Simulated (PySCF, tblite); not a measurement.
# C3H4ClN: diradical character

What do calculations give for the diradical character of C3H4ClN (`C=C([NH])[CH]Cl`)?

Computed with tblite 0.8.0 and PySCF 2.14.0 and routines of our own; the level stands in each step. Atoms count from 0.

## 1. The system as given

9 atoms, charge 0, high-spin multiplicity 3; geometry from: distance geometry.

## 2. Geometry optimisation with GFN2-xTB, multiplicity 3

The job: settings as JSON, then the geometry in Å.

```
{"job": {"kind": "relax", "method": "GFN2-xTB"}, "charge": 0, "multiplicity": 3}
N     -0.021700     1.360000     0.705800
C     -0.091400     0.027000     0.158800
C     -1.282700    -0.536600    -0.108100
C      1.184500    -0.729700    -0.111300
Cl     2.300200     0.280200    -1.083400
H     -0.199700     2.096900    -0.015500
H     -2.163400     0.060800     0.109100
H     -1.343300    -1.534100    -0.517700
H      1.617400    -1.024500     0.862300
```

Launch:

```
> OMP_NUM_THREADS=1 python exch_run.py task.json out
```

The driver reads the jobs from task.json and runs them one after another.

Output:

```text
step      E/eV     max force
  0    -427.64016    2.616
  1    -427.91059    1.680
  2    -428.03998    0.962
  3    -428.08590    0.715
  4    -428.15270    0.771
  5    -428.20306    1.184
  6    -428.27510    1.466
  7    -428.33513    1.019
  8    -428.41986    0.809
  9    -428.48903    0.949
 10    -428.57078    0.947
 11    -428.63005    0.904
 12    -428.64713    2.144
 13    -428.72943    0.915
 14    -428.76801    0.481
 15    -428.81693    0.786
 16    -428.84906    0.670
 17    -428.87206    0.350
 18    -428.88700    0.310
 19    -428.90218    0.476
 20    -428.91562    0.424
 21    -428.93099    0.341
 22    -428.94538    0.346
 23    -428.96103    0.356
 24    -428.97923    0.395
 25    -428.99845    0.342
 26    -429.01486    0.519
 27    -429.02243    0.721
 28    -429.04536    0.437
 29    -429.06683    0.380
 30    -429.09852    0.390
 31    -429.11596    0.462
 32    -429.13397    0.578
 33    -429.14819    0.579
 34    -429.16822    0.359
 35    -429.17535    0.222
 36    -429.17983    0.280
 37    -429.18529    0.244
 38    -429.19219    0.222
 39    -429.19508    0.191
 40    -429.19712    0.123
 41    -429.19869    0.108
 42    -429.19974    0.088
 43    -429.20068    0.134
 44    -429.20170    0.119
 45    -429.20252    0.085
 46    -429.20300    0.061
 47    -429.20331    0.048
 48    -429.20355    0.046
 49    -429.20382    0.049
 50    -429.20412    0.063
 51    -429.20441    0.051
 52    -429.20459    0.034
 53    -429.20468    0.025
 54    -429.20475    0.032
 55    -429.20486    0.040
 56    -429.20497    0.036
 57    -429.20507    0.029
 58    -429.20514    0.027
 59    -429.20521    0.028
 60    -429.20529    0.031
 61    -429.20540    0.030
 62    -429.20548    0.021
 63    -429.20553    0.015
```

Relaxation path: (not every step is listed)

```csv
step,energy from step 0 (eV),largest force (eV/Å)
0,0.0000,2.6160
1,-0.2704,1.6802
2,-0.3998,0.9618
3,-0.4457,0.7147
4,-0.5125,0.7707
5,-0.5629,1.1839
6,-0.6349,1.4659
7,-0.6950,1.0190
8,-0.7797,0.8093
13,-1.0893,0.9146
18,-1.2468,0.3103
23,-1.3209,0.3556
28,-1.4052,0.4366
33,-1.5080,0.5788
38,-1.5520,0.2220
43,-1.5605,0.1341
48,-1.5634,0.0461
53,-1.5645,0.0246
58,-1.5650,0.0274
59,-1.5651,0.0277
60,-1.5651,0.0306
61,-1.5652,0.0304
62,-1.5653,0.0206
63,-1.5654,0.0152
```

Close pairs (by a distance rule), those that changed most:

```csv
bond,before (Å),after (Å),change (Å)
N0–C1,1.443,1.321,-0.122
C3–Cl4,1.792,1.677,-0.114
C1–C3,1.508,1.421,-0.087
C1–C2,1.345,1.412,+0.067
N0–H5,1.046,1.017,-0.030
C3–H8,1.106,1.077,-0.029
C2–H6,1.086,1.075,-0.011
C2–H7,1.080,1.074,-0.006
```

The end geometry stands in the next job.

## 3. Relaxing the molecule at PBE0-D3(BJ)/def2-SVP, multiplicity 3

The job: settings as JSON, then the geometry in Å.

```
{"job": {"kind": "geom", "xc": "PBE0", "basis": "def2-SVP", "d3": "d3bj", "grid": 1, "mult": 3}, "charge": 0, "multiplicity": 3}
N      0.125430     1.548457    -0.002846
C      0.030855     0.231070    -0.002730
C     -1.192371    -0.462761     0.121451
C      1.231669    -0.515714    -0.144446
Cl     2.718269     0.245292    -0.301862
H     -0.773856     2.009929     0.105122
H     -2.111361     0.083020     0.238019
H     -1.238990    -1.535129     0.096038
H      1.237379    -1.592177    -0.159105
```

Output:

```text
step   0  E = -630.94657917  max force = 0.014597
step   1  E = -630.94746435  max force = 0.009125
step   2  E = -630.94759084  max force = 0.007656
step   3  E = -630.94828929  max force = 0.001114
step   4  E = -630.94829225  max force = 0.001327
step   5  E = -630.94830201  max force = 0.000568
step   6  E = -630.94830133  max force = 0.000163
optimisation converged
```

Run time: 28 s. Hardware: 1 thread of Arm Neoverse V1, shared host; peak memory 0.38 GiB.

Along the way:

| step | energy from step 0 (eV) | largest force component (eV/Å) |
| --- | --- | --- |
| 0 | 0.0000 | 0.7506 |
| 1 | -0.0241 | 0.4692 |
| 2 | -0.0275 | 0.3937 |
| 3 | -0.0465 | 0.0573 |
| 4 | -0.0466 | 0.0682 |
| 5 | -0.0469 | 0.0292 |
| 6 | -0.0469 | 0.0084 |

Distances of close pairs at the start and the end, largest changes first:

```
  bond  before (Å)  after (Å)  change (Å)
 C2–H7       1.074      1.092      +0.018
C3–Cl4       1.677      1.695      +0.018
 C2–H6       1.075      1.092      +0.017
 C3–H8       1.077      1.091      +0.015
 N0–C1       1.321      1.335      +0.014
 C1–C2       1.412      1.422      +0.010
 N0–H5       1.017      1.026      +0.009
 C1–C3       1.421      1.429      +0.008
```

The final coordinates are the input of the step that follows.

```
                       at the end point  value
point group (found at 0.08 Å tolerance)     Cs
                      dipole moment (D)    n/a
                                   ⟨S²⟩  2.044
```

## 4. Optimising the geometry at PBE0-D3(BJ)/def2-SVP, multiplicity 1 (broken symmetry allowed)

The job: settings as JSON, then the geometry in Å.

```
{"job": {"kind": "geom", "xc": "PBE0", "basis": "def2-SVP", "d3": "d3bj", "grid": 1, "mult": 1, "from_first": true, "bs": true}, "charge": 0, "multiplicity": 1}
N      0.123604     1.581765     0.003106
C      0.037423     0.249611    -0.005836
C     -1.191311    -0.454428     0.121281
C      1.240284    -0.508561    -0.150699
Cl     2.759758     0.225505    -0.310012
H     -0.820293     1.967872     0.114307
H     -2.128276     0.095603     0.234120
H     -1.233082    -1.545686     0.108691
H      1.238915    -1.599694    -0.165318
```

Output:

```text
step   0  E = -630.93379259  max force = 0.061563
step   1  E = -630.93566676  max force = 0.012232
step   2  E = -630.93569622  max force = 0.023553
step   3  E = -630.93666422  max force = 0.003653
step   4  E = -630.93663329  max force = 0.005975
step   5  E = -630.93675809  max force = 0.000585
step   6  E = -630.93675983  max force = 0.000185
optimisation converged
```

Wall time 34 s (1 thread of Arm Neoverse V1, shared host); peak memory 0.38 GiB.

Along the way:

```csv
step,energy from step 0 (eV),largest force component (eV/Å)
0,0.0000,3.1657
1,-0.0510,0.6290
2,-0.0518,1.2111
3,-0.0781,0.1878
4,-0.0773,0.3072
5,-0.0807,0.0301
6,-0.0807,0.0095
```

Close pairs (by a distance rule), those that changed most:

```
  bond  before (Å)  after (Å)  change (Å)
 N0–C1       1.335      1.293      -0.042
 C1–C2       1.422      1.447      +0.026
 C1–C3       1.429      1.454      +0.025
C3–Cl4       1.695      1.684      -0.011
 N0–H5       1.026      1.023      -0.002
 C2–H6       1.092      1.093      +0.000
 C2–H7       1.092      1.092      -0.000
 C3–H8       1.091      1.091      -0.000
```

Where it ended (Å):

```
N     0.12450    1.59798    0.00432
C     0.03254    0.30831   -0.00456
C    -1.18194   -0.46887    0.12134
C     1.22686   -0.50808   -0.15168
Cl    2.74814    0.19548   -0.31103
H    -0.80641    2.00856    0.11515
H    -2.14308    0.03810    0.23698
H    -1.17072   -1.56072    0.10364
H     1.19712   -1.59877   -0.16452
```

```csv
at the end point,value
point group (found at 0.08 Å tolerance),Cs
dipole moment (D),n/a
⟨S²⟩,0.929
```

## 5. Diradical character: CASSCF and SC-NEVPT2/def2-SVP (2,2), geometry of multiplicity 3

The job, as its differences from that of step 4:

```diff
@@ -1,2 +1,2 @@
-{"job": {"kind": "geom", "xc": "PBE0", "basis": "def2-SVP", "d3": "d3bj", "grid": 1, "mult": 1, "from_first": true, "bs": true}, "charge": 0, "multiplicity": 1}
+{"job": {"kind": "cas", "basis": "def2-SVP", "active": "magnetic"}, "charge": 0, "high_spin_multiplicity": 3}
 N      0.123604     1.581765     0.003106
```

Level: CASSCF and SC-NEVPT2/def2-SVP spin states, gas phase.

Output:

```text
start orbitals: natural orbitals of the high-spin HF determinant (converged)
active space: 2 electrons in 2 orbitals, 22 closed; orbitals optimised for multiplicities 3 1
macro   0  E = -629.4445050784  dE =  0.000e+00  |g| = 3.264e-01
macro   1  E = -629.4732554395  dE = -2.875e-02  |g| = 1.665e-01
macro   2  E = -629.4860803091  dE = -1.282e-02  |g| = 1.242e-01
macro   3  E = -629.4882055251  dE = -2.125e-03  |g| = 5.069e-02
macro   4  E = -629.4888324760  dE = -6.270e-04  |g| = 2.045e-02
macro   5  E = -629.4889232744  dE = -9.080e-05  |g| = 1.031e-02
macro   6  E = -629.4889649059  dE = -4.163e-05  |g| = 5.338e-03
macro   7  E = -629.4889709295  dE = -6.024e-06  |g| = 2.786e-03
macro   8  E = -629.4889728942  dE = -1.965e-06  |g| = 1.156e-03
macro   9  E = -629.4889731127  dE = -2.184e-07  |g| = 5.203e-04
macro  10  E = -629.4889731482  dE = -3.558e-08  |g| = 1.796e-04
CASSCF converged, mean energy = -629.4889731482
2S+1 = 3  root 0  E(CAS) = -629.49304017  E(NEVPT2) = -630.16109829  occupations 1.000 1.000
2S+1 = 1  root 0  E(CAS) = -629.48490613  E(NEVPT2) = -630.15427967  occupations 1.296 0.704
2S+1 = 1  root 1  E(CAS) = -629.23215460  E(NEVPT2) = -630.12516245  occupations 1.780 0.220
2S+1 = 1  root 2  E(CAS) = -629.19866431  E(NEVPT2) = -630.06964650  occupations 1.814 0.186
D(spin-spin) = -0.0944 cm-1, E/D = 0.054
D(spin-orbit) = 0.0000 cm-1, D(total) = -0.0944 cm-1, E/D = 0.054
```

Wall time 2.7 s (1 thread of Arm Neoverse V1, shared host); peak memory 0.38 GiB.

Key values:

```
                   quantity         value
                 J (CASSCF)      893 cm⁻¹
                 J (NEVPT2)      748 cm⁻¹
low less high spin (NEVPT2)  4.3 kcal/mol
         diradical index y0          0.70
               zero-field D   -0.094 cm⁻¹
```

Mulliken spin populations of the high-spin state:

```csv
atom,value (e)
N0,0.20
C1,0.01
C2,0.89
C3,0.81
Cl4,0.07
H5,0.00
H6,0.00
H7,0.01
H8,0.01
```

## 6. Diradical character: CASSCF and SC-NEVPT2/def2-SVP (4,4), geometry of multiplicity 3

The job, as its differences from that of step 5:

```diff
@@ -1,2 +1,2 @@
-{"job": {"kind": "cas", "basis": "def2-SVP", "active": "magnetic"}, "charge": 0, "high_spin_multiplicity": 3}
+{"job": {"kind": "cas", "basis": "def2-SVP", "active": "natural", "max": 8}, "charge": 0, "high_spin_multiplicity": 3}
 N      0.123604     1.581765     0.003106
```

With the program's defaults for keys left out, this is: CASSCF and SC-NEVPT2/def2-SVP spin states, gas phase.

Output:

```text
start orbitals: natural orbitals of the high-spin HF determinant (converged)
active space: 4 electrons in 4 orbitals, 21 closed; orbitals optimised for multiplicities 3 1
macro   0  E = -629.5280572708  dE =  0.000e+00  |g| = 7.789e-02
macro   1  E = -629.5293648669  dE = -1.308e-03  |g| = 1.942e-02
macro   2  E = -629.5295278066  dE = -1.629e-04  |g| = 5.667e-03
macro   3  E = -629.5295355269  dE = -7.720e-06  |g| = 2.165e-03
macro   4  E = -629.5295368066  dE = -1.280e-06  |g| = 6.006e-04
macro   5  E = -629.5295368820  dE = -7.543e-08  |g| = 2.677e-04
CASSCF converged, mean energy = -629.5295368820
2S+1 = 3  root 0  E(CAS) = -629.54324636  E(NEVPT2) = -630.17715706  occupations 1.911 1.001 1.000 0.088
2S+1 = 3  root 1  E(CAS) = -629.37231320  E(NEVPT2) = -630.00722954  occupations 1.376 1.213 0.999 0.411
2S+1 = 1  root 0  E(CAS) = -629.51582741  E(NEVPT2) = -630.15322762  occupations 1.914 1.207 0.801 0.079
2S+1 = 1  root 1  E(CAS) = -629.48081085  E(NEVPT2) = -630.12579087  occupations 1.925 1.056 0.944 0.075
2S+1 = 1  root 2  E(CAS) = -629.29564050  E(NEVPT2) = -630.06751231  occupations 1.857 1.173 0.902 0.068
D(spin-spin) = -0.0337 cm-1, E/D = 0.301
D(spin-orbit) = 0.0000 cm-1, D(total) = -0.0337 cm-1, E/D = 0.301
```

Wall time 1.6 s (1 thread of Arm Neoverse V1, shared host); peak memory 0.38 GiB.

From this job:

| quantity | value |
| --- | --- |
| J (CASSCF) | 3009 cm⁻¹ |
| J (NEVPT2) | 2626 cm⁻¹ |
| low less high spin (NEVPT2) | 15.0 kcal/mol |
| diradical index y0 | 0.80 |
| zero-field D | -0.034 cm⁻¹ |

## 7. Diradical character: CASSCF and SC-NEVPT2/def2-SVP (4,4), geometry of multiplicity 3

The job, as its differences from that of step 6:

```diff
@@ -1,2 +1,2 @@
-{"job": {"kind": "cas", "basis": "def2-SVP", "active": "natural", "max": 8}, "charge": 0, "high_spin_multiplicity": 3}
+{"job": {"kind": "cas", "basis": "def2-SVP", "active": "natural", "max": 6, "thr": 0.006, "orbitals": "low"}, "charge": 0, "high_spin_multiplicity": 3}
 N      0.123604     1.581765     0.003106
```

With the program's defaults for keys left out, this is: CASSCF and SC-NEVPT2/def2-SVP spin states, gas phase.

Output:

```text
start orbitals: natural orbitals of the high-spin HF determinant (converged)
active space: 4 electrons in 4 orbitals, 21 closed; orbitals optimised for multiplicities 1
macro   0  E = -629.5121012661  dE =  0.000e+00  |g| = 1.446e-01
macro   1  E = -629.5161446488  dE = -4.043e-03  |g| = 4.039e-02
macro   2  E = -629.5167059815  dE = -5.613e-04  |g| = 1.266e-02
macro   3  E = -629.5167587311  dE = -5.275e-05  |g| = 5.070e-03
macro   4  E = -629.5167656220  dE = -6.891e-06  |g| = 1.786e-03
macro   5  E = -629.5167663216  dE = -6.996e-07  |g| = 7.116e-04
macro   6  E = -629.5167664249  dE = -1.033e-07  |g| = 2.527e-04
macro   7  E = -629.5167664394  dE = -1.454e-08  |g| = 8.853e-05
CASSCF converged, mean energy = -629.5167664394
2S+1 = 3  root 0  E(CAS) = -629.54026411  E(NEVPT2) = -630.17769530  occupations 1.915 1.001 1.000 0.083
2S+1 = 3  root 1  E(CAS) = -629.36663814  E(NEVPT2) = -630.00864101  occupations 1.417 1.199 0.999 0.385
2S+1 = 1  root 0  E(CAS) = -629.51676644  E(NEVPT2) = -630.15431768  occupations 1.920 1.243 0.764 0.074
2S+1 = 1  root 1  E(CAS) = -629.47088963  E(NEVPT2) = -630.12740136  occupations 1.930 1.055 0.945 0.070
2S+1 = 1  root 2  E(CAS) = -629.28993648  E(NEVPT2) = -630.06869516  occupations 1.852 1.221 0.863 0.064
D(spin-spin) = -0.0385 cm-1, E/D = 0.251
D(spin-orbit) = 0.0000 cm-1, D(total) = -0.0385 cm-1, E/D = 0.251
```

It took 1.7 s on 1 thread of Arm Neoverse V1, shared host; peak memory 0.38 GiB.

J and the spin gap of this run are not to be taken as properties: the orbitals were optimised for multiplicity 1 alone, so the other state lies too high.

## 8. Diradical character: HF/def2-SVP, geometry of multiplicity 3

The job, as its differences from that of step 7:

```diff
@@ -1,2 +1,2 @@
-{"job": {"kind": "cas", "basis": "def2-SVP", "active": "natural", "max": 6, "thr": 0.006, "orbitals": "low"}, "charge": 0, "high_spin_multiplicity": 3}
+{"job": {"kind": "bs", "xc": "HF", "basis": "def2-SVP", "rks": true, "grid": 1}, "charge": 0, "high_spin_multiplicity": 3}
 N      0.123604     1.581765     0.003106
```

With the program's defaults for keys left out, this is: HF/def2-SVP high-spin, broken-symmetry and restricted single points, gas phase.

Output:

```text
high-spin state, multiplicity 3
final grid: 77856 points
cycle   1  E = -629.4010453384  dE =  8.052e-01  |g| = 3.988e-01  |ddm| = 2.262e+00
cycle   2  E = -629.4929307462  dE = -9.189e-02  |g| = 2.336e-01  |ddm| = 6.968e-01
cycle   3  E = -629.5236974797  dE = -3.077e-02  |g| = 7.275e-02  |ddm| = 3.369e-01
cycle   4  E = -629.5326642707  dE = -8.967e-03  |g| = 3.912e-02  |ddm| = 1.377e-01
cycle   5  E = -629.5359856240  dE = -3.321e-03  |g| = 2.198e-02  |ddm| = 8.667e-02
cycle   6  E = -629.5374257262  dE = -1.440e-03  |g| = 6.840e-03  |ddm| = 7.864e-02
cycle   7  E = -629.5375168403  dE = -9.111e-05  |g| = 2.508e-03  |ddm| = 1.995e-02
cycle   8  E = -629.5375279708  dE = -1.113e-05  |g| = 1.119e-03  |ddm| = 6.137e-03
cycle   9  E = -629.5375304554  dE = -2.485e-06  |g| = 4.122e-04  |ddm| = 3.147e-03
cycle  10  E = -629.5375307778  dE = -3.225e-07  |g| = 1.669e-04  |ddm| = 1.142e-03
cycle  11  E = -629.5375308276  dE = -4.978e-08  |g| = 6.769e-05  |ddm| = 4.546e-04
cycle  12  E = -629.5375308360  dE = -8.432e-09  |g| = 2.538e-05  |ddm| = 1.924e-04
converged SCF energy = -629.5375308360

broken-symmetry state, M_S = 0, start: spins of the second site flipped
final grid: 36864 points
cycle   1  E = -629.4793634419  dE = -3.999e-02  |g| = 8.307e-02  |ddm| = 2.643e-01
cycle   2  E = -629.4914281950  dE = -1.206e-02  |g| = 4.666e-02  |ddm| = 1.666e-01
cycle   3  E = -629.4954638147  dE = -4.036e-03  |g| = 3.430e-02  |ddm| = 8.455e-02
cycle   4  E = -629.4974637917  dE = -2.000e-03  |g| = 1.052e-02  |ddm| = 9.488e-02
cycle   5  E = -629.4977067285  dE = -2.429e-04  |g| = 7.552e-03  |ddm| = 2.193e-02
cycle   6  E = -629.4979165814  dE = -2.099e-04  |g| = 6.936e-03  |ddm| = 2.039e-02
cycle   7  E = -629.4980669159  dE = -1.503e-04  |g| = 7.137e-03  |ddm| = 1.398e-02
cycle   8  E = -629.4976350659  dE =  4.319e-04  |g| = 6.293e-03  |ddm| = 4.244e-02
cycle   9  E = -629.4968580724  dE =  7.770e-04  |g| = 4.682e-03  |ddm| = 1.310e-01
cycle  10  E = -629.4968389610  dE =  1.911e-05  |g| = 1.922e-03  |ddm| = 2.174e-02
cycle  11  E = -629.4968317719  dE =  7.189e-06  |g| = 5.238e-04  |ddm| = 1.626e-02
cycle  12  E = -629.4968307748  dE =  9.971e-07  |g| = 3.891e-04  |ddm| = 7.603e-03
cycle  13  E = -629.4968309552  dE = -1.804e-07  |g| = 1.182e-04  |ddm| = 1.173e-03
cycle  14  E = -629.4968309828  dE = -2.753e-08  |g| = 4.820e-05  |ddm| = 6.568e-04
cycle  15  E = -629.4968309874  dE = -4.589e-09  |g| = 2.326e-05  |ddm| = 2.405e-04
converged SCF energy = -629.4968309874

<S^2> high spin = 2.2104, broken symmetry = 1.0051
E(HS) - E(BS) = -8932.58 cm-1
J_noodleman = 8932.58 cm-1
J_unprojected = 4466.29 cm-1
J_yamaguchi = 7411.45 cm-1

restricted closed-shell singlet
final grid: 36864 points
cycle   1  E = -629.3838194686  dE = -3.277e-02  |g| = 3.374e-01  |ddm| = 9.911e-01
cycle   2  E = -629.3971775594  dE = -1.336e-02  |g| = 2.528e-01  |ddm| = 6.577e-01
cycle   3  E = -629.4113897543  dE = -1.421e-02  |g| = 1.284e-02  |ddm| = 2.609e-01
cycle   4  E = -629.4115025970  dE = -1.128e-04  |g| = 6.540e-03  |ddm| = 3.257e-02
cycle   5  E = -629.4115349192  dE = -3.232e-05  |g| = 3.505e-03  |ddm| = 1.496e-02
cycle   6  E = -629.4115458198  dE = -1.090e-05  |g| = 1.590e-03  |ddm| = 7.799e-03
cycle   7  E = -629.4115529094  dE = -7.090e-06  |g| = 1.514e-03  |ddm| = 8.768e-03
cycle   8  E = -629.4115555915  dE = -2.682e-06  |g| = 1.003e-03  |ddm| = 5.065e-03
cycle   9  E = -629.4115575601  dE = -1.969e-06  |g| = 4.719e-04  |ddm| = 6.653e-03
cycle  10  E = -629.4115579800  dE = -4.199e-07  |g| = 9.159e-05  |ddm| = 4.181e-03
cycle  11  E = -629.4115579887  dE = -8.726e-09  |g| = 2.553e-05  |ddm| = 5.548e-04
converged SCF energy = -629.4115579887
```

It took 1.9 s on 1 thread of Arm Neoverse V1, shared host; peak memory 0.38 GiB.

The high-spin determinant is itself spin-contaminated (⟨S²⟩ 2.21 against 2.00), which the projection doesn't allow for.

Key values:

| quantity | value |
| --- | --- |
| J (Yamaguchi) | 7411 cm⁻¹ |
| low less high spin, projected | 46.8 kcal/mol |
| closed shell less high spin (no spin gap: the broken-symmetry state lies far lower) | 79.0 kcal/mol |

(Part 1 of 4 ends here.)
